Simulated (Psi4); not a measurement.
**M06-2X/6-31G(d) (density fitting with def2-universal-jkfit, spherical functions, sweep point 3) run of BH2Cl (SMILES [H]B([H])Cl)**

Aim: the vertical ionisation energy of BH2Cl at M06-2X/6-31G* (density fitting with def2-universal-jkfit, spherical functions, sweep point 3), from 2 runs. 

Program for the calculation: Psi4 1.11.

2 further runs of the same task are left out: 2 set aside as unsound or not needed.

### Step 1. The system as given

BH2Cl: 4 atoms, total charge 0, spin state singlet. As SMILES, `[H]B([H])Cl`. The coordinates come from a GFN2-xTB relaxation.

Bond lengths: B1–Cl4 1.673 Å, B1–H2 1.172 Å, B1–H3 1.172 Å. Angles: H2–B1–Cl4 119.1°, H3–B1–Cl4 119.0°, H2–B1–H3 121.9°.

### Step 2. The energy at M06-2X/6-31G(d) (density fitting with def2-universal-jkfit, spherical functions, sweep point 3)

bclh2.dat reads:

```
memory 1600 MB

molecule {
  0 1
  B      0.069310     0.114420    -0.000410
  H      1.240090     0.070720     0.015540
  H     -0.512130     1.131590    -0.018950
  Cl    -0.797280    -1.316740     0.003830
  units angstrom
  symmetry c1
}

set basis 6-31G*
set reference rks
set puream true
set scf_type df
set dft_radial_points 99
set dft_spherical_points 590
set df_basis_scf def2-universal-jkfit

e, wfn = energy('m06-2x', return_wfn=True)
```

Started as:

```sh
$ psi4 bclh2.dat bclh2.out -n 1
```

bclh2.out:

```text
[...]
  Running in c1 symmetry.
[...]
  Nuclear repulsion =   38.958045577157094
[...]
  Multiplicity = 1
[...]
  Nalpha       = 12
  Nbeta        = 12
[...]
    Number of basis functions: 36
[...]
   @DF-RKS iter   1:  -486.19424929144230   -2.79343e-01   3.68646e-03 DIIS/ADIIS
[...]
   @DF-RKS iter   7:  -486.20813576110743   -3.64961e-08   8.39673e-07 DIIS
[...]
    Orbital Energies [Eh]
    ---------------------
    Doubly Occupied:
       1A   -102.651947     2A     -9.819423     3A     -7.539163
       4A     -7.536727     5A     -7.534387     6A     -7.089532
       7A     -0.956183     8A     -0.597089     9A     -0.480100
      10A     -0.466539    11A     -0.425689    12A     -0.360440
[...]
  @DF-RKS Final Energy:  -486.20813576110743
   => Energetics <=
    Nuclear Repulsion Energy =             38.9580455771570939
    One-Electron Energy =                -746.7290787481440475
    Two-Electron Energy =                 237.2444973471923220
    DFT Exchange-Correlation Energy =     -15.6815999373128800
    Empirical Dispersion Energy =           0.0000000000000000
    VV10 Nonlocal Energy =                  0.0000000000000000
    Total Energy =                       -486.2081357611074282
[...]
 Multipole Moments:
 ------------------------------------------------------------------------------------
     Multipole            Electronic (a.u.)      Nuclear  (a.u.)        Total (a.u.)
 ------------------------------------------------------------------------------------
 L = 1.  Multiply by 2.5417464519 to convert [e a0] to [Debye]
 Dipole X            :         -1.2376080            1.3494151            0.1118071
 Dipole Y            :         -2.0441303            2.2287107            0.1845805
 Dipole Z            :          0.0057116           -0.0063272           -0.0006156
 Magnitude           :                                                    0.2158035
[...]
```

Wall time 4.5 s (1 thread of AMD EPYC 9R45 (Zen 5), shared host); peak memory 0.74 GiB.

### Step 3. The doublet cation at the same level

input.inp reads:

```
memory 1600 mb

molecule system {
  1 2
  B      0.069310     0.114420    -0.000410
  H      1.240090     0.070720     0.015540
  H     -0.512130     1.131590    -0.018950
  Cl    -0.797280    -1.316740     0.003830
  units angstrom
  symmetry c1
}

set basis 6-31G*
set reference uks
set puream true
set scf_type df
set dft_radial_points 99
set dft_spherical_points 590
set df_basis_scf def2-universal-jkfit
set maxiter 150

result, w = energy("m06-2x", return_wfn=True)
```

Started as:

```sh
$ psi4 -n 1 input.inp input.out
```

input.out:

```text
[...]
  Running in c1 symmetry.
[...]
  Nuclear repulsion =   38.958045577157094
[...]
  Multiplicity = 2
[...]
  Nalpha       = 12
  Nbeta        = 11
[...]
    Number of basis functions: 36
[...]
   @DF-UKS iter   1:  -485.77155209428508    1.43354e-01   3.70466e-03 DIIS/ADIIS
[...]
   @DF-UKS iter   9:  -485.78649667127968   -2.90873e-08   5.07166e-07 DIIS
[...]
   @S^2 Observed:                7.556006097E-01
[...]
    Orbital Energies [Eh]
    ---------------------
    Alpha Occupied:
       1A   -103.013275     2A    -10.173546     3A     -7.901303
       4A     -7.890869     5A     -7.887892     6A     -7.395051
       7A     -1.293447     8A     -0.908517     9A     -0.805205
      10A     -0.778176    11A     -0.738549    12A     -0.692142
    Alpha Virtual:
      13A     -0.286330    14A     -0.108106    15A     -0.035346
      16A     -0.021499    17A      0.090903    18A      0.172114
      19A      0.172196    20A      0.194993    21A      0.233747
      22A      0.249652    23A      0.271789    24A      0.460484
      25A      0.515749    26A      0.561354    27A      0.568510
[...]
  @DF-UKS Final Energy:  -485.78649667127968
   => Energetics <=
    Nuclear Repulsion Energy =             38.9580455771570939
    One-Electron Energy =                -738.8883705109103630
    Two-Electron Energy =                 229.6442538545123284
    DFT Exchange-Correlation Energy =     -15.5004255920387628
    Empirical Dispersion Energy =           0.0000000000000000
    VV10 Nonlocal Energy =                  0.0000000000000000
    Total Energy =                       -485.7864966712796786
[...]
 Multipole Moments:
 ------------------------------------------------------------------------------------
     Multipole            Electronic (a.u.)      Nuclear  (a.u.)        Total (a.u.)
 ------------------------------------------------------------------------------------
 L = 1.  Multiply by 2.5417464519 to convert [e a0] to [Debye]
 Dipole X            :         -0.8038942            1.3494151            0.5455209
 Dipole Y            :         -1.3276898            2.2287107            0.9010209
 Dipole Z            :          0.0036555           -0.0063272           -0.0026718
 Magnitude           :                                                    1.0532990
[...]
```

Run time: 7.2 s. Hardware: 1 thread of AMD EPYC 9R45 (Zen 5), shared host; peak memory 0.74 GiB.

### Step 4. What came out

At M06-2X/6-31G* (density fitting with def2-universal-jkfit, spherical functions, sweep point 3):

| quantity | value |
| --- | --- |
| singlet BH2Cl: total energy | -486.20814 Eh |
| singlet BH2Cl: dipole moment | 0.55 D |
| singlet BH2Cl: HOMO energy | -9.81 eV |
| singlet BH2Cl: LUMO energy | -0.38 eV |
| singlet BH2Cl: HOMO–LUMO gap | 9.43 eV |
| doublet cation: total energy | -485.78650 Eh |
| doublet cation: HOMO energy (highest over α and β) | -18.83 eV |
| doublet cation: LUMO energy (lowest over α and β) | -13.20 eV |
| doublet cation: ⟨S²⟩ | 0.756 |
| vertical ionisation energy (to the doublet cation) | 11.473 eV |

**Reading.** The vertical ionisation energy comes to 11.47 eV (265 kcal/mol). −ε(HOMO) before ionisation, 9.81 eV, is 1.67 eV below this ionisation energy.
